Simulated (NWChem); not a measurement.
**One shape, several levels: doublet C4H11N+**

Wanted: a comparison of 6 runs (UB3LYP/6-31G*, UM06-L/6-31G*, UBHLYP/6-31G*, UCAM-B3LYP/6-31G*, UM06-2X/6-31G*, UPBE0/6-31G*) of doublet C4H11N+. 

The calculation is run with NWChem 7.3.0.

## 1. The molecule

C4H11N+: 16 atoms, total charge +1, spin state doublet. As SMILES of the parent species, `CC(C)(C)N`. The coordinates come from a PBE0-D4/def2-TZVP relaxation. This is one conformer, not always the lowest. That shape belongs to the parent species and isn't relaxed for this state.

Bond lengths: C1–C2 1.523 Å, C2–C3 1.523 Å, C2–C4 1.530 Å, C2–N5 1.464 Å, C1–H6 1.092 Å, C1–H7 1.094 Å, C1–H8 1.092 Å, C3–H9 1.094 Å, C3–H10 1.092 Å, C3–H11 1.092 Å, C4–H12 1.094 Å, C4–H13 1.094 Å, C4–H14 1.094 Å, N5–H15 1.014 Å, N5–H16 1.014 Å. Some angles: C1–C2–C3 110.0°, C1–C2–C4 109.8°, C1–C2–N5 107.4°, C3–C2–C4 109.8°, C3–C2–N5 107.4°, C4–C2–N5 112.4°, C2–C1–H6 110.3°, C2–C1–H7 110.8°, C2–C1–H8 111.0°, C2–C3–H9 110.8°.

## 2. The energy at UB3LYP/6-31G(d) (spherical functions) (run 1)

File mymol.nw:

```
start mymol
memory 2200 mb
charge 1

geometry noautosym nocenter noautoz
  C     -0.239600     0.658600    -1.338700
  C     -0.060500     0.097800     0.065900
  C      1.355300     0.368900     0.557100
  C     -0.325800    -1.408700     0.058800
  N     -0.977400     0.822100     0.947900
  H     -0.050800     1.733700    -1.344200
  H     -1.260100     0.490800    -1.696400
  H      0.443500     0.177300    -2.042300
  H      1.492100    -0.009500     1.574800
  H      1.554700     1.442100     0.564700
  H      2.092300    -0.121800    -0.082800
  H     -0.212700    -1.824800     1.064200
  H      0.365500    -1.938200    -0.603300
  H     -1.344000    -1.619200    -0.281400
  H     -0.896300     0.471000     1.896000
  H     -1.936300     0.660000     0.659900
end

basis spherical bse
  * library 6-31G*
end

dft
  xc b3lyp
  mult 2
  grid fine
  convergence energy 1e-08
  maxiter 100
  mulliken
  print low
end

task dft energy
```

On the command line:

```
nwchem mymol.nw > mymol.out
```

Output:

```text
[...]
 d= 0,ls=0.0,diis     1   -213.3782453055 -4.14D+02  5.85D-03  1.95D-01     5.7
[...]
 d= 0,ls=0.0,diis    12   -213.4702611058 -8.78D-09  2.18D-07  6.13D-10    62.1
[...]
         Total DFT energy =     -213.470261105826
      One electron energy =     -674.454520041122
           Coulomb energy =      292.871156206864
    Exchange-Corr. energy =      -32.483286955365
 Nuclear repulsion energy =      200.596389683796
[...]
      Total Density - Mulliken Population Analysis
     ---------------------------------------------
    Atom       Charge   Shell Charges
 -----------   ------   -------------------------------------------------------
    1 C    6     6.45   2.00  0.67  2.14  0.66  0.95  0.03
    2 C    6     5.96   2.00  0.68  2.04  0.50  0.67  0.06
    3 C    6     6.45   2.00  0.67  2.14  0.66  0.95  0.03
    4 C    6     6.45   2.00  0.68  2.12  0.66  0.96  0.03
    5 N    7     7.40   2.00  0.82  2.44  0.85  1.25  0.03
    6 H    1     0.79   0.52  0.27
    7 H    1     0.82   0.52  0.29
    8 H    1     0.78   0.52  0.27
    9 H    1     0.82   0.52  0.29
   10 H    1     0.79   0.52  0.27
[...]
      <S2> =      0.7535 (Exact =     0.7500)
[...]
```

Wall time 63 s (1 thread of Intel Xeon Platinum 8375C at 2.90GHz (Ice Lake), shared host); peak memory 0.12 GiB.

## 3. The energy at UM06-L/6-31G(d) (spherical functions) (run 2)

File run.py:

```python
from ase import Atoms
from ase.calculators.nwchem import NWChem

molecule = Atoms(['C', 'C', 'C', 'C', 'N', 'H', 'H', 'H', 'H', 'H', 'H', 'H', 'H', 'H', 'H', 'H'], positions=[
    [-0.239600, 0.658600, -1.338700],
    [-0.060500, 0.097800, 0.065900],
    [1.355300, 0.368900, 0.557100],
    [-0.325800, -1.408700, 0.058800],
    [-0.977400, 0.822100, 0.947900],
    [-0.050800, 1.733700, -1.344200],
    [-1.260100, 0.490800, -1.696400],
    [0.443500, 0.177300, -2.042300],
    [1.492100, -0.009500, 1.574800],
    [1.554700, 1.442100, 0.564700],
    [2.092300, -0.121800, -0.082800],
    [-0.212700, -1.824800, 1.064200],
    [0.365500, -1.938200, -0.603300],
    [-1.344000, -1.619200, -0.281400],
    [-0.896300, 0.471000, 1.896000],
    [-1.936300, 0.660000, 0.659900],
])

calc = NWChem(
    label='run',
    theory='dft',
    memory='2200 mb',
    basis='6-31G*',
    basispar='spherical bse',
    charge=1,
    dft={'xc': 'm06-l', 'mult': '2', 'grid': 'fine', 'convergence': 'energy 1e-08', 'iterations': '100', 'mulliken': None, 'print': 'low'},
    task='energy',
)
molecule.calc = calc

print("Total energy (eV):", round(molecule.get_potential_energy(), 6))
```

On the command line:

```
export ASE_NWCHEM_COMMAND="nwchem PREFIX.nwi > PREFIX.nwo"
python run.py
```

Output:

```text
Total energy (eV): -5807.760661
```

The calculator wrote run.nwi:

```
title "run"

permanent_dir run

scratch_dir run

start run

geometry units angstrom nocenter noautosym noautoz
  C  -2.3960000000000001e-01 6.5859999999999996e-01 -1.3387000000000000e+00
  C  -6.0499999999999998e-02 9.7799999999999998e-02 6.5900000000000000e-02
  C  1.3552999999999999e+00 3.6890000000000001e-01 5.5710000000000004e-01
  C  -3.2579999999999998e-01 -1.4087000000000001e+00 5.8799999999999998e-02
  N  -9.7740000000000005e-01 8.2210000000000005e-01 9.4789999999999996e-01
  H  -5.0799999999999998e-02 1.7337000000000000e+00 -1.3442000000000001e+00
  H  -1.2601000000000000e+00 4.9080000000000001e-01 -1.6963999999999999e+00
  H  4.4350000000000001e-01 1.7730000000000001e-01 -2.0423000000000000e+00
  H  1.4921000000000000e+00 -9.4999999999999998e-03 1.5748000000000000e+00
  H  1.5547000000000000e+00 1.4420999999999999e+00 5.6469999999999998e-01
  H  2.0922999999999998e+00 -1.2180000000000001e-01 -8.2799999999999999e-02
  H  -2.1270000000000000e-01 -1.8248000000000000e+00 1.0642000000000000e+00
  H  3.6549999999999999e-01 -1.9381999999999999e+00 -6.0329999999999995e-01
  H  -1.3440000000000001e+00 -1.6192000000000000e+00 -2.8139999999999998e-01
  H  -8.9629999999999999e-01 4.7099999999999997e-01 1.8959999999999999e+00
  H  -1.9362999999999999e+00 6.6000000000000003e-01 6.5990000000000004e-01
end

charge 1

memory 2200 mb

basis spherical bse noprint
   * library 6-31G*
end

dft
  xc m06-l
  mult 2
  grid fine
  convergence energy 1e-08
  iterations 100
  mulliken
  print low
end

task dft energy
```

run.nwo:

```text
Northwest Computational Chemistry Package (NWChem) 7.3.0
             --------------------------------------------------------

           Job information
           ---------------

    nwchem branch   = 7.3.0
    use scalapack   = T
    input           = run.nwi
    prefix          = run.
    data base       = run/run.db
    status          = startup
    nproc           =        1

           Memory information
           ------------------

    heap     =     72089596 doubles =      550.0 Mbytes
    stack    =     72089601 doubles =      550.0 Mbytes
    global   =    144179200 doubles =     1100.0 Mbytes (distinct from heap & stack)
    total    =    288358397 doubles =     2200.0 Mbytes
    verify   = yes
    hardfail = no

[... 37 lines left out ...]
            Nuclear Dipole moment (a.u.)
[... 102 lines left out ...]
   convergence    iter        energy       DeltaE   RMS-Dens  Diis-err    time
[... 13 lines left out ...]
         Total DFT energy =     -213.431269388322
      One electron energy =     -674.400870735075
           Coulomb energy =      292.825302279433
    Exchange-Corr. energy =      -32.452090616476
 Nuclear repulsion energy =      200.596389683796
[... 41 lines left out ...]
     ------------------------------------------
      Spin Density - Lowdin Population Analysis
     ------------------------------------------

    Atom       Charge   Shell Charges
 -----------   ------   -------------------------------------------------------
    1 C    6     0.02   0.00  0.00  0.02 -0.00  0.00  0.00
    2 C    6     0.06  -0.00 -0.00  0.05 -0.00 -0.01  0.02
    3 C    6     0.02   0.00  0.00  0.02 -0.00  0.00  0.00
[... 12 lines of this table left out ...]
   16 H    1    -0.01  -0.00 -0.01

     --------------------------
     Expectation value of S2:
     --------------------------
      <S2> =      0.7540 (Exact =     0.7500)

 Task  times  cpu:       83.0s     wall:       83.0s
 Total times  cpu:       83.1s     wall:       83.1s
```

Wall time 84 s (1 thread of Intel Xeon Platinum 8375C at 2.90GHz (Ice Lake), shared host); peak memory 0.12 GiB.

Runs 3 to 5 aren't shown in full; the table further down has their settings and results.

## 4. A single-point energy at UPBE0/6-31G(d) (spherical functions) (run 6)

File c4h11n.nw:

```
start c4h11n
memory total 2200 mb
charge 1

geometry units au noautosym nocenter noautoz
   C  -0.45277838  1.24457363 -2.52977636
   C  -0.11432843  0.18481521  0.12453295
   C   2.56114582  0.69711997  1.05276642
   C  -0.61567277 -2.66205719  0.11111590
   N  -1.84701831  1.55354385  1.79127139
   H  -0.09599809  3.27621818 -2.54016986
   H  -2.38124389  0.92747758 -3.20573140
   H   0.83809354  0.33504844 -3.85938766
   H   2.81966035 -0.01795240  2.97594070
   H   2.93795721  2.72517404  1.06712834
   H   3.95387397 -0.23016864 -0.15646932
   H  -0.40194475 -3.44837223  2.01104654
   H   0.69069490 -3.66266717 -1.14007177
   H  -2.53979191 -3.05984454 -0.53176893
   H  -1.69376153  0.89006100  3.58292073
   H  -3.65907670  1.24721924  1.24703027
end

basis "ao basis" spherical bse
   * library 6-31G*
end

dft
   xc pbe0
   mult 2
   grid fine
   convergence energy 1e-08
   iterations 100
   mulliken
   noprint "final vectors analysis"
end

task dft energy
```

On the command line:

```
nwchem c4h11n.nw > c4h11n.out
```

Output:

```text
[...]
          Wavefunction type:  spin polarized.
          No. of atoms     :    16
          No. of electrons :    41
[...]
          Charge           :     1
          Spin multiplicity:     2
[...]
          AO basis - number of functions:    92
[...]
              XC Information
              --------------
                         PBE0 Method XC Functional
                     Hartree-Fock (Exact) Exchange  0.250
          PerdewBurkeErnzerhof Exchange Functional  0.750
            Perdew 1991 LDA Correlation Functional  1.000 local
           PerdewBurkeErnz. Correlation Functional  1.000 non-local
[...]
 d= 0,ls=0.0,diis     1   -213.1210928182 -4.14D+02  5.09D-03  1.84D-01     5.8
[...]
 d= 0,ls=0.0,diis    12   -213.2065956108 -8.71D-09  2.05D-07  4.86D-10    62.5
[...]
         Total DFT energy =     -213.206595610773
      One electron energy =     -674.420857360637
           Coulomb energy =      292.816817673932
    Exchange-Corr. energy =      -32.198931219846
 Nuclear repulsion energy =      200.596375295778
[...]
      Total Density - Mulliken Population Analysis
     ---------------------------------------------
    Atom       Charge   Shell Charges
 -----------   ------   -------------------------------------------------------
    1 C    6     6.52   2.00  0.66  2.13  0.70  1.02  0.03
    2 C    6     6.04   2.00  0.66  2.01  0.55  0.75  0.06
    3 C    6     6.52   2.00  0.66  2.13  0.70  1.02  0.03
    4 C    6     6.52   2.00  0.67  2.10  0.70  1.02  0.03
    5 N    7     7.41   2.00  0.82  2.41  0.87  1.27  0.04
    6 H    1     0.76   0.51  0.25
    7 H    1     0.79   0.52  0.27
    8 H    1     0.75   0.51  0.24
    9 H    1     0.79   0.52  0.27
   10 H    1     0.76   0.51  0.25
[...]
      <S2> =      0.7541 (Exact =     0.7500)
[...]
```

Wall time 63 s (1 thread of Intel Xeon Platinum 8375C at 2.90GHz (Ice Lake), shared host); peak memory 0.12 GiB.

## 5. All runs side by side

| run | level | energy (Eh) | ⟨S²⟩ | wall time |
| --- | --- | --- | --- | --- |
| 1 | UB3LYP/6-31G* (spherical functions) | -213.470261 | 0.753 | 63 s |
| 2 | UM06-L/6-31G* (spherical functions) | -213.431269 | 0.754 | 84 s |
| 3 | UBHLYP/6-31G* (spherical functions) | -213.328301 | 0.756 | 68 s |
| 4 | UCAM-B3LYP/6-31G* (spherical functions) | -213.336654 | 0.754 | 2.7 min |
| 5 | UM06-2X/6-31G* (spherical functions) | -213.345965 | 0.754 | 94 s |
| 6 | UPBE0/6-31G* (spherical functions) | -213.206596 | 0.754 | 63 s |

## 6. What came out

| quantity | value |
| --- | --- |
| run 6: total energy | -213.20660 Eh |
| run 6: ⟨S²⟩ | 0.754 |

What this shows: Totals of different functionals can't be ranked against each other. All runs together took 8.9 min, the longest 2.7 min.
